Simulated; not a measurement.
in.yaml

```yaml
crystal:
  periodic: [false, false, false]
  atoms:
    - {symbol: Br, position_ang: [0.000000, 0.000000, 0.000000]}
    - {symbol: Be, position_ang: [0.000000, 0.000000, 5.716000]}
basis:
  gaussian: {orbitals: def2-SVPD}
total_charge: -1
magnetization: {spin_polarized: false}
correlation: {method: ccsd_t, frozen_orbitals: {Br: 20}}
output: {forces: true}
```

```sh
$ dft run in.yaml --threads 1 --pin off --events-out ev --progress --plain --max-ram 2393MiB
```

Problem. One thing in this input was set wrong on purpose, beside settings that are merely unusual. What is the gravest fault, and what does the program do?

Solution. Wrong frozen-orbital counts. How the run ends: refused.
```
Error: "frozen_orbitals" has no count for Be
```

The CCSD(T)/def2-SVPD run behind this (2 atoms in its input) lasted 0.12 s of wall time on one thread of Intel Xeon at 2.5 GHz. The host was shared with other jobs. The program was a development build.
